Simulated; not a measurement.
hcp Lu

Method: PBE (PAW).

Run with plane-wave cutoff 500 eV, 16×16×1 k mesh (along the axes of the cell as run), Fermi–Dirac smearing 0.1 eV, scalar-relativistic PAW data made under PBE.

Cell: relaxed at this level.

| Property | Value |
|---|---|
| surface energy of the (10-11) face | 1.11 J/m² |

The slab of 12 atoms is relaxed and unreconstructed.

Spin–orbit coupling is not included.

Computing time: very roughly 100 core-minutes.

The program is a quantum-chemistry and plane-wave code.
